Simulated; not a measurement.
## hcp Mg: surface energy of the (0001) face by level of theory

No measured value is used here.

```tsv
level (code)	value (J/m²)
LDA	0.63
PBE	0.54
PBEsol	0.61
r²SCAN	0.60
HSE06	0.59
```

Computed faces are unreconstructed. The HSE06 slab has four atomic layers, the others six, so HSE06's small difference from r²SCAN may come from the slab thickness as well as from the functional. HSE06: exact exchange on metals is sensitive to the k mesh and can open a false gap. Values are at the level's own equilibrium cell; HSE06 at the r²SCAN cell. The program's density-functional and Hartree–Fock values are scalar-relativistic unless marked +SOC, with PAW data made under PBE.

The program is an electronic-structure code.
